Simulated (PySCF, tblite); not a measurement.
# C₆H₁₀: protonation, NMR shifts, part 2 of 3

tblite 0.8.0 and PySCF 2.14.0. Atoms count from 0. The steps go on from the part before.

## (7) Relaxing the molecule with GFN2-xTB

This step treats C₆H₁₁+, `C[C+](C)C1CC1`.

Job settings and geometry (Å):

```
{"job": {"kind": "relax", "xc": "GFN2-xTB", "basis": "xTB"}, "charge": 1, "multiplicity": 1}
C     -1.000700     0.638100     1.220800
C     -0.774200    -0.099600     0.124300
C     -1.815200    -0.934800    -0.509200
C      0.580100    -0.188900    -0.511400
C      1.504800     0.982300    -0.540400
C      1.834900    -0.166900     0.323700
H     -0.242900     1.250800     1.702800
H     -2.006600     0.693900     1.667300
H     -1.948000    -0.637200    -1.568900
H     -2.811600    -0.823800    -0.001300
H     -1.565700    -2.000000    -0.524100
H      0.602700    -0.871500    -1.362300
H      2.080800     1.138000    -1.447400
H      1.154500     1.906700    -0.097100
H      1.713400    -0.028000     1.412800
H      2.661000    -0.823800     0.063000
H     -1.275900     1.462700     0.599700
```

What it wrote:

```text
step      E/eV     max force
  0    -487.98049    5.721
  1    -488.46801    2.761
  2    -488.70254    1.836
  3    -488.98490    1.213
  4    -489.04007    0.904
  5    -489.11385    0.516
  6    -489.12886    0.455
  7    -489.14919    0.400
  8    -489.15946    0.350
  9    -489.17123    0.275
 10    -489.18091    0.263
 11    -489.18809    0.176
 12    -489.19152    0.132
 13    -489.19326    0.089
 14    -489.19454    0.089
 15    -489.19567    0.072
 16    -489.19662    0.098
 17    -489.19756    0.096
 18    -489.19846    0.066
 19    -489.19911    0.054
 20    -489.19947    0.050
 21    -489.19976    0.038
 22    -489.20016    0.051
 23    -489.20075    0.062
 24    -489.20155    0.091
 25    -489.20246    0.101
 26    -489.20343    0.083
 27    -489.20446    0.074
 28    -489.20564    0.078
 29    -489.20689    0.092
 30    -489.20785    0.074
 31    -489.20847    0.047
 32    -489.20899    0.062
 33    -489.20950    0.063
 34    -489.21004    0.072
 35    -489.21060    0.057
 36    -489.21110    0.058
 37    -489.21161    0.071
 38    -489.21223    0.084
 39    -489.21328    0.089
 40    -489.21493    0.111
 41    -489.21713    0.107
 42    -489.21840    0.087
 43    -489.21942    0.108
 44    -489.22057    0.070
 45    -489.22131    0.062
 46    -489.22195    0.062
 47    -489.22242    0.051
 48    -489.22286    0.040
 49    -489.22320    0.036
 50    -489.22346    0.034
 51    -489.22364    0.031
 52    -489.22378    0.027
 53    -489.22389    0.026
 54    -489.22400    0.026
 55    -489.22413    0.029
 56    -489.22427    0.028
 57    -489.22437    0.024
 58    -489.22445    0.017
 59    -489.22450    0.017
 60    -489.22455    0.015
 61    -489.22458    0.012
 62    -489.22460    0.008
```

The steps of the relaxation: (not every step is listed)

| step | energy from step 0 (eV) | largest force (eV/Å) |
| --- | --- | --- |
| 0 | 0.0000 | 5.7213 |
| 1 | -0.4875 | 2.7613 |
| 2 | -0.7221 | 1.8358 |
| 3 | -1.0044 | 1.2127 |
| 4 | -1.0596 | 0.9042 |
| 5 | -1.1334 | 0.5156 |
| 6 | -1.1484 | 0.4545 |
| 7 | -1.1687 | 0.3998 |
| 8 | -1.1790 | 0.3501 |
| 12 | -1.2110 | 0.1325 |
| 16 | -1.2161 | 0.0984 |
| 20 | -1.2190 | 0.0503 |
| 24 | -1.2211 | 0.0913 |
| 28 | -1.2252 | 0.0780 |
| 32 | -1.2285 | 0.0618 |
| 36 | -1.2306 | 0.0576 |
| 40 | -1.2344 | 0.1109 |
| 44 | -1.2401 | 0.0700 |
| 48 | -1.2424 | 0.0396 |
| 52 | -1.2433 | 0.0275 |
| 56 | -1.2438 | 0.0281 |
| 57 | -1.2439 | 0.0237 |
| 58 | -1.2440 | 0.0168 |
| 59 | -1.2440 | 0.0170 |
| 60 | -1.2441 | 0.0149 |
| 61 | -1.2441 | 0.0116 |
| 62 | -1.2441 | 0.0084 |

Distances of close pairs at the start and the end, largest changes first:

| bond | before (Å) | after (Å) | change (Å) |
| --- | --- | --- | --- |
| C0–C1 | 1.341 | 1.460 | +0.119 |
| C1–C3 | 1.499 | 1.406 | -0.092 |
| C3–C4 | 1.493 | 1.555 | +0.062 |
| C3–C5 | 1.507 | 1.555 | +0.048 |
| C2–H9 | 1.124 | 1.086 | -0.038 |
| C0–H16 | 1.068 | 1.095 | +0.026 |
| C5–H14 | 1.105 | 1.079 | -0.025 |
| C4–C5 | 1.475 | 1.454 | -0.021 |

The final coordinates are the input of the step that follows.

## (8) Harmonic vibrations with GFN2-xTB

Job settings and geometry (Å):

```
{"job": {"kind": "ir", "xc": "GFN2-xTB", "basis": "xTB"}, "charge": 1, "multiplicity": 1}
C     -1.043418     0.810713     1.128917
C     -0.731847    -0.080595     0.015572
C     -1.828866    -0.862153    -0.562306
C      0.557920    -0.228066    -0.525270
C      1.556770     0.963427    -0.544762
C      1.818201    -0.126792     0.380787
H     -0.188539     1.321211     1.560827
H     -1.571194     0.252838     1.907548
H     -1.860866    -0.746249    -1.647690
H     -2.796127    -0.610344    -0.136864
H     -1.641787    -1.928451    -0.402527
H      0.648798    -0.915950    -1.357057
H      2.126706     1.032952    -1.459264
H      1.191440     1.910741    -0.178740
H      1.647903     0.006168     1.438131
H      2.578378    -0.856291     0.143688
H     -1.771922     1.554871     0.791536
```

What it wrote:

```text
mode    cm-1     km/mol
  1     -33.7      1.75
  2     116.3      0.09
  3     143.7     20.48
  4     249.6      0.28
  5     257.9      0.05
  6     378.8      0.26
  7     476.6      4.15
  8     498.3      3.39
  9     758.8      8.94
 10     768.7      7.52
 11     816.0      6.45
 12     840.6      1.00
 13     910.2      0.80
 14     959.9      1.83
 15     963.4    148.40
 16     982.5     85.12
 17     999.4     58.26
 18    1028.2     10.99
 19    1045.9      1.83
 20    1071.8     23.11
 21    1073.5      3.51
 22    1138.0      0.05
 23    1222.4     59.93
 24    1273.6     42.59
 25    1322.0    259.29
 26    1330.7     79.44
 27    1341.7     76.81
 28    1384.9     29.06
 29    1394.0     24.10
 30    1415.3      2.56
 31    1425.7    167.30
 32    1449.7     20.45
 33    1463.2     20.60
 34    1490.2    117.34
 35    2951.7     10.14
 36    2958.8     16.31
 37    2988.7     22.81
 38    3000.2     21.22
 39    3063.4      0.48
 40    3068.5      2.12
 41    3076.0      1.48
 42    3091.5     12.26
 43    3094.2      0.31
 44    3106.2      1.12
 45    3122.3      1.50
ZPE 392.056  H(298)-E 414.487  G(298)-E 310.540 kJ/mol  S 348.64 J/(mol K)
```

Which atoms move in the most intense modes:

| cm⁻¹ | km/mol | atoms |
| --- | --- | --- |
| 963 | 148.4 | C3 19 %, H6 14 % |
| 982 | 85.1 | H9 15 %, H6 15 %, C2 14 %, C3 14 % |
| 1222 | 59.9 | H11 39 %, C1 23 % |
| 1322 | 259.3 | H7 21 %, H16 20 %, H11 14 %, H8 10 % |
| 1331 | 79.4 | H7 21 %, H16 20 %, H11 16 %, C1 12 % |
| 1342 | 76.8 | H8 31 %, H10 29 %, C1 11 % |
| 1426 | 167.3 | H7 18 %, C3 17 %, C1 16 %, H6 16 % |
| 1490 | 117.3 | C1 21 %, C3 16 %, H6 11 % |

## (9) Geometry optimisation at PBE0-D3(BJ)/def2-SVP

This step treats C₆H₁₁+, `C[C+](C)C1CC1`.

Settings changed since step 8:

```diff
@@ -1,2 +1,2 @@
-{"job": {"kind": "ir", "xc": "GFN2-xTB", "basis": "xTB"}, "charge": 1, "multiplicity": 1}
+{"job": {"xc": "PBE0", "basis": "def2-SVP", "d3": "d3bj", "grid": 1, "kind": "geom"}, "charge": 1, "multiplicity": 1}
 C     -1.043418     0.810713     1.128917
```

What it wrote:

```text
step   0  E = -234.51055001  max force = 0.013178
step   1  E = -234.51238089  max force = 0.002199
step   2  E = -234.51240737  max force = 0.000264
step   3  E = -234.51242052  max force = 0.000784
step   4  E = -234.51055345  max force = 0.017891
step   5  E = -234.51234563  max force = 0.008866
step   6  E = -234.51249594  max force = 0.003756
step   7  E = -234.51253095  max force = 0.003629
step   8  E = -234.51237577  max force = 0.004184
step   9  E = -234.51259423  max force = 0.000482
step  10  E = -234.51259380  max force = 0.000064
optimisation converged
```

Run time: 70 s. Hardware: 1 thread of Arm Neoverse V2, shared host; peak memory 0.65 GiB.

Along the way: (the energy doesn't fall at every step)

| step | energy from step 0 (eV) | largest force component (eV/Å) |
| --- | --- | --- |
| 0 | 0.0000 | 0.6776 |
| 1 | -0.0498 | 0.1131 |
| 2 | -0.0505 | 0.0136 |
| 3 | -0.0509 | 0.0403 |
| 4 | -0.0001 | 0.9200 |
| 5 | -0.0489 | 0.4559 |
| 6 | -0.0530 | 0.1931 |
| 7 | -0.0539 | 0.1866 |
| 8 | -0.0497 | 0.2152 |
| 9 | -0.0556 | 0.0248 |
| 10 | -0.0556 | 0.0033 |

Distances of close pairs at the start and the end, largest changes first:

| bond | before (Å) | after (Å) | change (Å) |
| --- | --- | --- | --- |
| C3–C5 | 1.555 | 1.574 | +0.018 |
| C3–C4 | 1.555 | 1.573 | +0.018 |
| C2–H10 | 1.094 | 1.110 | +0.016 |
| C4–C5 | 1.454 | 1.440 | -0.014 |
| C4–H12 | 1.080 | 1.093 | +0.013 |
| C5–H15 | 1.080 | 1.093 | +0.013 |
| C5–H14 | 1.079 | 1.092 | +0.013 |
| C4–H13 | 1.079 | 1.092 | +0.013 |

The final coordinates are the input of the step that follows.

| at the end point | value |
| --- | --- |
| point group (found at 0.08 Å tolerance) | C1 |
| rotational constants (GHz, main isotopes) | 6.217, 2.573, 2.162 |

## (10) Harmonic vibrations (C₆H₁₁+): PBE0-D3(BJ)/def2-SVP

Job settings and geometry (Å):

```
{"job": {"xc": "PBE0", "basis": "def2-SVP", "d3": "d3bj", "grid": 2, "kind": "hessian"}, "charge": 1, "multiplicity": 1}
C     -1.014538     0.601638     1.240844
C     -0.702906    -0.147241     0.012306
C     -1.760958    -1.001755    -0.552168
C      0.545835    -0.095557    -0.628760
C      1.423045     1.205777    -0.525313
C      1.857507     0.057883     0.227580
H     -0.160156     1.085727     1.726694
H     -1.536683    -0.052744     1.958567
H     -1.638133    -1.187236    -1.627122
H     -2.769481    -0.629932    -0.322756
H     -1.670741    -1.983124    -0.041525
H      0.654189    -0.664304    -1.554465
H      1.893306     1.438034    -1.484583
H      0.959284     2.052812    -0.014534
H      1.724657     0.029134     1.311583
H      2.654747    -0.580117    -0.163263
H     -1.757776     1.376966     0.973540
```

What it wrote:

```text
coarse grid: 13336 points
cycle   1  E = -234.4498652128  dE =  8.319e-01  |g| = 3.181e-01  |ddm| = 4.027e+00
cycle   2  E = -234.4380469559  dE =  1.182e-02  |g| = 3.927e-01  |ddm| = 8.515e-01
cycle   3  E = -234.4751229336  dE = -3.708e-02  |g| = 6.681e-02  |ddm| = 4.266e-01
cycle   4  E = -234.4761328359  dE = -1.010e-03  |g| = 2.825e-02  |ddm| = 1.009e-01
cycle   5  E = -234.4763474353  dE = -2.146e-04  |g| = 5.003e-03  |ddm| = 3.283e-02
cycle   6  E = -234.4763536391  dE = -6.204e-06  |g| = 1.562e-03  |ddm| = 6.986e-03
final grid: 126344 points
cycle   7  E = -234.5126674780  dE = -4.040e-05  |g| = 6.471e-03  |ddm| = 3.743e-02
cycle   8  E = -234.5126670194  dE =  4.586e-07  |g| = 6.752e-03  |ddm| = 1.249e-02
cycle   9  E = -234.5126789043  dE = -1.188e-05  |g| = 5.844e-04  |ddm| = 6.504e-03
cycle  10  E = -234.5126789758  dE = -7.145e-08  |g| = 2.959e-04  |ddm| = 9.826e-04
cycle  11  E = -234.5126789994  dE = -2.363e-08  |g| = 3.869e-05  |ddm| = 3.611e-04
cycle  12  E = -234.5126789997  dE = -3.220e-10  |g| = 1.669e-05  |ddm| = 7.316e-05
cycle  13  E = -234.5126789998  dE = -6.838e-11  |g| = 2.046e-06  |ddm| = 1.670e-05
converged SCF energy = -234.5126789998

mode    cm-1
  1      87.8
  2     103.5
  3     149.3
  4     259.0
  5     266.0
  6     390.5
  7     482.6
  8     512.3
  9     671.1
 10     745.4
 11     803.0
 12     831.7
 13     923.0
 14     931.9
 15     955.1
 16     978.2
 17    1045.4
 18    1068.4
 19    1069.9
 20    1085.1
 21    1105.8
 22    1193.3
 23    1249.6
 24    1260.5
 25    1328.7
 26    1340.8
 27    1368.1
 28    1401.8
 29    1411.0
 30    1441.6
 31    1456.2
 32    1475.6
 33    1507.0
 34    1566.8
 35    3023.3
 36    3043.9
 37    3121.5
 38    3134.7
 39    3170.3
 40    3171.5
 41    3204.1
 42    3209.2
 43    3226.7
 44    3275.2
 45    3283.4
ZPE 402.722  H(298)-E 424.819  G(298)-E 321.839 kJ/mol  S 345.40 J/(mol K)
```

Run time: 7.7 min. Hardware: 1 thread of Arm Neoverse V2, shared host; peak memory 2 GiB.

Zero-point energy 402.72 kJ/mol (xTB gave 392.06).

## (11) Single point (C₆H₁₁+): wB97X-D3(BJ)/def2-TZVP

Geometry: PBE0-D3(BJ)/def2-SVP.

Settings changed since step 10:

```diff
@@ -1,2 +1,2 @@
-{"job": {"xc": "PBE0", "basis": "def2-SVP", "d3": "d3bj", "grid": 2, "kind": "hessian"}, "charge": 1, "multiplicity": 1}
+{"job": {"kind": "sp", "xc": "wB97X", "basis": "def2-TZVP", "d3": "d3bj", "grid": 2}, "charge": 1, "multiplicity": 1}
 C     -1.014538     0.601638     1.240844
```

What it wrote:

```text
coarse grid: 13336 points
cycle   1  E = -235.1524322137  dE =  1.288e+00  |g| = 3.637e-01  |ddm| = 2.823e+00
cycle   2  E = -235.1786697051  dE = -2.624e-02  |g| = 2.553e-01  |ddm| = 7.140e-01
cycle   3  E = -235.1940525624  dE = -1.538e-02  |g| = 4.707e-02  |ddm| = 2.063e-01
cycle   4  E = -235.1946370379  dE = -5.845e-04  |g| = 1.831e-02  |ddm| = 1.072e-01
cycle   5  E = -235.1947202117  dE = -8.317e-05  |g| = 3.456e-03  |ddm| = 2.056e-02
cycle   6  E = -235.1947244388  dE = -4.227e-06  |g| = 1.145e-03  |ddm| = 7.662e-03
final grid: 126344 points
cycle   7  E = -235.1748543308  dE = -6.035e-05  |g| = 3.205e-03  |ddm| = 6.111e-02
cycle   8  E = -235.1748562407  dE = -1.910e-06  |g| = 1.853e-03  |ddm| = 6.507e-03
cycle   9  E = -235.1748570041  dE = -7.633e-07  |g| = 2.579e-04  |ddm| = 1.549e-03
cycle  10  E = -235.1748570335  dE = -2.940e-08  |g| = 8.636e-05  |ddm| = 7.014e-04
cycle  11  E = -235.1748570365  dE = -3.025e-09  |g| = 3.548e-05  |ddm| = 1.284e-04
converged SCF energy = -235.1748570365
```

Wall time 15 s (1 thread of Arm Neoverse V2, shared host); peak memory 1.1 GiB.

## (12) Single point (C₆H₁₀): wB97X-D3(BJ)/def2-TZVP in chloroform

Geometry: PBE0-D3(BJ)/def2-SVP.

Job settings and geometry (Å):

```
{"job": {"kind": "sp", "xc": "wB97X", "basis": "def2-TZVP", "d3": "d3bj", "grid": 2, "solvent": "chloroform"}, "charge": 0, "multiplicity": 1}
C     -1.016897     0.644217     1.226120
C     -0.763493    -0.108259     0.147342
C     -1.832630    -0.927168    -0.512370
C      0.582584    -0.203503    -0.490788
C      1.507989     0.986157    -0.551746
C      1.845894    -0.165149     0.332503
H     -0.243300     1.244941     1.713820
H     -2.018011     0.684926     1.662288
H     -1.957020    -0.630409    -1.567714
H     -2.802200    -0.821121    -0.006642
H     -1.558746    -1.995990    -0.517187
H      0.611188    -0.864764    -1.362154
H      2.091939     1.135634    -1.463975
H      1.147059     1.908577    -0.088214
H      1.720916    -0.044893     1.412278
H      2.667340    -0.825724     0.042038
```

What it wrote:

```text
final grid: 120968 points
cycle   1  E = -234.8267675057  dE = -1.375e-04  |g| = 6.829e-03  |ddm| = 9.435e-02
cycle   2  E = -234.8267825821  dE = -1.508e-05  |g| = 3.955e-03  |ddm| = 2.445e-02
cycle   3  E = -234.8267871017  dE = -4.520e-06  |g| = 8.928e-04  |ddm| = 5.672e-03
cycle   4  E = -234.8267877767  dE = -6.750e-07  |g| = 2.299e-04  |ddm| = 5.486e-03
cycle   5  E = -234.8267878093  dE = -3.261e-08  |g| = 1.221e-04  |ddm| = 6.531e-04
cycle   6  E = -234.8267878161  dE = -6.732e-09  |g| = 3.020e-05  |ddm| = 2.733e-04
converged SCF energy = -234.8267878161
```

It took 13 s on 1 thread of Arm Neoverse V2, shared host; peak memory 1.3 GiB.

(Part 2 of 3 ends here.)
